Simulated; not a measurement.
Isolated molecules relaxed with PBE0-D4/def2-TZVP; ΔE leaves out vibrations. CCSD(T)/CBS adds triple-zeta CCSD(T) − MP2 to the extrapolated MP2 energy (def2 sets, frozen cores). This one scheme is used for every species. Double bonds are as drawn, so ΔE can hold a change between cis and trans. DFT in def2-TZVPP. B3LYP here is the variant with VWN-RPA as its local correlation; programs differ in this. One conformer a species, not always the lowest.

Reaction (substitution at a C–N bond): `C/C=C/N` + H–F → `C/C=C\F` + NH₃

`C/C=C/N`:

Z-matrix (Å, degrees):
```
C
C 1 1.491
H 1 1.095 2 111.8
H 1 1.093 2 111.1 3 120.3
H 1 1.096 2 111.9 3 -119.6
C 2 1.332 1 123.9 3 -122.5
H 2 1.089 1 117.3 3 58.7
N 6 1.389 2 126.6 1 -174.5
H 6 1.088 2 119.6 1 1.1
H 8 1.009 6 114.6 2 -16.9
H 8 1.007 6 114.7 2 -147.8
```

H–F:

Z-matrix (Å, degrees):
```
F
H 1 0.920
```

`C/C=C\F`:

```xyz
9

C    -0.715   -0.880   -0.145
C     0.108    0.160    0.531
C     0.868    1.054   -0.074
F     0.980    1.119   -1.409
H    -0.416   -1.882    0.175
H    -1.773   -0.766    0.111
H    -0.618   -0.823   -1.229
H     0.100    0.208    1.615
H     1.465    1.809    0.423
```

NH₃:

Z-matrix (Å, degrees):
```
N
H 1 1.013
H 1 1.013 2 107.1
H 1 1.013 2 107.1 3 -114.5
```

```
        level  ΔE (kcal/mol)
       PBE-D4            5.1
        B3LYP            3.2
HF/def2-TZVPP            2.3
HF/def2-QZVPP            2.3
```

**Question.** What does CCSD(T)/CBS give? (An estimate is asked.)

**Answer.** Computed: +5.9 kcal/mol. The listed levels differ from it by -0.8, -2.7, -3.6, -3.6 kcal/mol.

Largest T1 diagnostic among the species: 0.011.

From PBE to PBE0 (25 % exact exchange), in def2-TZVPP and without D4, ΔE moves by +0.7 kcal/mol. The D4 term adds +1.0 kcal/mol with B3LYP and +0.6 kcal/mol with PBE0; it sums over pairs of atoms, weighted by their polarisabilities, and B3LYP, whose exchange is more repulsive, gets the larger term.

CCSD(T)/CBS has its own doubt, a few kJ/mol and more with outer-core shells, so smaller differences from it don't rank the levels.

Wall times of runs on species here (2 to 11 atoms): PBE0-D4/def2-TZVPP single point (4 runs), 0.15 to 2.9 s each; PBE-D4/def2-TZVPP single point (4 runs), 0.2 to 2.9 s each; CCSD(T)/def2-QZVPP single point (2 runs), 0.75 to 10 s each; PBE0-D4/def2-TZVP relaxation (4 runs), 0.76 to 23 s each; MP2/def2-QZVPP single point (2 runs), 19 to 30 s each; CCSD(T)/def2-TZVPP single point (4 runs), 0.25 s to 1.9 min each. They ran on 2 threads of AMD EPYC 7R13 or Arm Neoverse V1 (where recorded). Some hosts were shared with other jobs. The program was a development build.
